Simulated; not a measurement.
**1T (CdI2-type) ZrS2**

Method: r²SCAN+rVV10 (plane waves, PAW).

Numerical settings: plane-wave cutoff 600 eV, 12×12×6 k mesh (along the axes of the cell as run), scalar-relativistic PAW data made under PBE.

Cell: relaxed at this level.

For 1T (CdI2-type) ZrS2, the elastic constant C11 is 143 GPa. The elastic constant C12 comes out as 28.5 GPa, the elastic constant C13 is 8.49 GPa and the elastic constant C33 comes out as 36.6 GPa. The elastic constant C44 comes out as 9.93 GPa, the elastic constant C66 is 57.1 GPa and the voigt–Reuss–Hill bulk modulus is 37.5 GPa. The voigt–Reuss–Hill shear modulus (Hill average) is 25.7 GPa and the Young modulus is 62.7 GPa. The Poisson ratio is 0.221.

Elastic constants are with the ions relaxed.

Computed values are for the static lattice.

Computing time: roughly 40 core-minutes.
